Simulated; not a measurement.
# How the surface energy of the (111) face (lowest termination tried) of fluorite CdF2 moves with the method

No measured value is used here.

Put these levels in order of the surface energy of the (111) face (lowest termination tried) that they give for fluorite CdF2, smallest first: PBE, PBEsol, r²SCAN.

PBE (0.32 J/m²), PBEsol (0.39 J/m²), r²SCAN (0.48 J/m²)

Computed faces are unreconstructed. Each level is taken at its own relaxed cell. The program's density-functional and Hartree–Fock values are scalar-relativistic unless marked +SOC, with PAW data made under PBE.
